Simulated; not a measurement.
**CH4BS: composite energy at a relaxed geometry, by script**

Wanted for CH4BS: a composite energy at a relaxed geometry.

Program: an electronic-structure code through its Python package. The levels of theory stand in the script. These are calculated values, not measurements.

**1. The system**

Bond lengths: C1–B2 1.523 Å, B2–S3 1.856 Å, C1–H4 1.101 Å, C1–H5 1.119 Å, C1–H6 1.130 Å, S3–H7 1.436 Å. Angles: C1–B2–S3 119.6°, B2–C1–H4 110.5°, B2–C1–H5 113.8°, B2–C1–H6 113.3°, H4–C1–H5 103.2°, H4–C1–H6 108.0°, H5–C1–H6 107.4°, B2–S3–H7 93.7°.

The script reads ch4bs.xyz:

```xyz
7

C    -0.80900    0.34440   -0.11930
B     0.00310   -0.94370   -0.10270
S     1.83560   -0.87750   -0.39110
H    -1.54610    0.32510   -0.93670
H    -0.20220    1.25780   -0.34370
H    -1.36390    0.53570    0.84590
H     2.14370   -0.70980    1.00180
```

**2. Script**

composite.py reads:

```python
"""A composite energy for CH4BS: DFT geometry, MP2 basis limit, coupled-cluster correction."""

import warnings

import dft as az
import numpy as np


def main() -> None:
    warnings.simplefilter("ignore", az.DeckWarning)

    molecule = az.Crystal.molecule_from_extxyz("ch4bs.xyz")

    setup = (
        molecule.calculation()
        .basis(gaussian="def2-SVP")
        .functional("r2SCAN")
        .spin("collinear", total=1)
    )
    symbols = [site.symbol for site in molecule.cartesian_sites]
    start = np.array([site.position_ang for site in molecule.cartesian_sites], dtype=float)
    data = setup.relax(force_tolerance=0.01).run().report
    end = np.array(data["positions_ang"])
    print("final positions (A) and the move of each atom")
    for symbol, xyz, old in zip(symbols, end, start):
        print(f"{symbol:2s} {xyz[0]:10.5f} {xyz[1]:10.5f} {xyz[2]:10.5f}   {np.linalg.norm(xyz - old):7.4f}")

    minimum = az.Crystal.molecule()
    for symbol, place in zip(symbols, end):
        minimum = minimum.atom(symbol, place.tolist())
    at_minimum = minimum.calculation().spin("collinear", total=1)
    # MP2 extrapolated to the basis limit, plus the small-basis difference CCSD(T) - MP2
    level = lambda method, basis: at_minimum.basis(gaussian=basis).correlation(method).run().report
    small, large, cluster = level("mp2", "cc-pVDZ"), level("mp2", "cc-pVTZ"), level("ccsd_t", "cc-pVDZ")
    corr = lambda each: (each["free_energy_ev"] - each["reference_energy_ev"]) / 27.211386246
    mp2_limit = (27 * corr(large) - 8 * corr(small)) / 19
    pieces = {"HF / cc-pVTZ": large["reference_energy_ev"] / 27.211386246, "MP2 correlation, DZ-TZ limit": mp2_limit, "CCSD(T) - MP2 / cc-pVDZ": corr(cluster) - corr(small)}
    for name, value in pieces.items():
        print(f"{name:32s} {value:14.6f} Ha")
    print(f"{'sum':32s} {sum(pieces.values()):14.6f} Ha")
    print("T1 diagnostic", round(cluster["correlation"]["coupled_cluster"]["t1_diagnostic"], 4))


if __name__ == "__main__":
    main()
```

**3. The input behind the calls**

The engine receives this input (first run):

```yaml
crystal:
  periodic: [false, false, false]
  atoms:
    - { symbol: C, position_ang: [-0.809, 0.3444, -0.1193] }
    - { symbol: B, position_ang: [0.0031, -0.9437, -0.1027] }
    - { symbol: S, position_ang: [1.8356, -0.8775, -0.3911] }
    - { symbol: H, position_ang: [-1.5461, 0.3251, -0.9367] }
    - { symbol: H, position_ang: [-0.2022, 1.2578, -0.3437] }
    - { symbol: H, position_ang: [-1.3639, 0.5357, 0.8459] }
    - { symbol: H, position_ang: [2.1437, -0.7098, 1.0018] }
basis:
  gaussian:
    orbitals: def2-SVP
hamiltonian:
  xc: r2scan
magnetization:
  spin_polarized: true
  initial_magnetization: 1.0
relax:
  f_tol: 0.01
```

**4. The run**

Run with:

```sh
$ python composite.py
```

Output:

```text
final positions (A) and the move of each atom
C    -0.88060    0.45086   -0.16260    0.1354
B     0.20687   -0.57995    0.24653    0.5439
S     1.96135   -0.42007    0.05558    0.6516
H    -1.59004   -0.01602   -0.86825    0.3507
H    -0.49596    1.37869   -0.62192    0.4223
H    -1.48427    0.72632    0.71992    0.2583
H     2.34384   -1.60783    0.58493    1.0101
HF / cc-pVTZ                        -462.427265 Ha
MP2 correlation, DZ-TZ limit          -0.467921 Ha
CCSD(T) - MP2 / cc-pVDZ               -0.054206 Ha
sum                                 -462.949392 Ha
T1 diagnostic 0.0149
```

Wall time 60 s (1 thread of INTEL XEON PLATINUM 8581C at 2.10GHz (Emerald Rapids), shared host); peak memory 0.37 GiB.

**5. Path of the relaxation of run 0**

Step by step:

```csv
step,E - E(step 1) (eV),largest force component (eV/Å)
1,0.0000,1.6858
2,-0.1850,0.5870
3,-0.2503,0.4725
4,-0.4264,0.8409
5,-0.6439,1.0648
6,-0.8331,0.9070
7,-0.9091,0.4701
8,-0.9293,0.5342
9,-0.9433,0.2328
10,-0.9443,0.2044
11,-0.9470,0.0959
12,-0.9484,0.0297
13,-0.9474,0.1439
14,-0.9487,0.0212
15,-0.9490,0.0075
16,-0.9490,0.0292
17,-0.9490,0.0065
18,-0.9490,0.0194
19,-0.9490,0.0104
20,-0.9490,0.0101
21,-0.9491,0.0068
```

Step 1 is the start. Steps 13, 16, 18 were tried and not accepted.

Before: Bond lengths: C1–B2 1.523 Å, B2–S3 1.856 Å, C1–H4 1.101 Å, C1–H5 1.119 Å, C1–H6 1.130 Å, S3–H7 1.436 Å. Angles: C1–B2–S3 119.6°, B2–C1–H4 110.5°, B2–C1–H5 113.8°, B2–C1–H6 113.3°, H4–C1–H5 103.2°, H4–C1–H6 108.0°, H5–C1–H6 107.4°, B2–S3–H7 93.7°.

After: Bond lengths: C1–B2 1.553 Å, B2–S3 1.772 Å, C1–H4 1.104 Å, C1–H5 1.104 Å, C1–H6 1.104 Å, S3–H7 1.355 Å. Angles: C1–B2–S3 127.2°, B2–C1–H4 109.7°, B2–C1–H5 115.0°, B2–C1–H6 109.7°, H4–C1–H5 108.3°, H4–C1–H6 105.4°, H5–C1–H6 108.3°, B2–S3–H7 99.1°.

Run 0 is this relaxation; the runs after it count from 1.

**6. The runs side by side**

One row for each of the 3 runs:

| run | basis | method | energy (eV) | <S²> | iterations in all | CPU time (s) |
| --- | --- | --- | --- | --- | --- | --- |
| 1 | cc-pVDZ | mp2 | -12591.6848 | 0.76 | 16 | 0.5 |
| 2 | cc-pVTZ | mp2 | -12594.9962 | 0.76 | 12 | 1.8 |
| 3 | cc-pVDZ | ccsd_t | -12593.1598 | 0.76 | 85 | 5.8 |

**7. Outcome**

| quantity | value |
| --- | --- |
| T1 diagnostic | 0.0149 |
| composite energy | -462.949392 Ha |
| runs compared | 3 |

What this shows: The dearest, run 3, took some 12 times as long as run 1. A T1 diagnostic under about 0.02 supports a single-reference treatment, as here. Run 0: After 17 moves the largest shift is 1.010 Å, of atom 7 (H). So large a move can change the bonding: the results belong to the relaxed structure. Reading the output:
- The sum leaves out core correlation, relativity, the Hartree-Fock basis error and zero-point energy; a DZ-TZ extrapolation is rough.
- The species is open-shell (spin multiplicity 2).
- Inner cores stay frozen, so this is valence correlation.
- For Al to Cl the sets with a tight d function, cc-pV(X+d)Z, are usual.
- An extrapolation from small basis sets is rough.
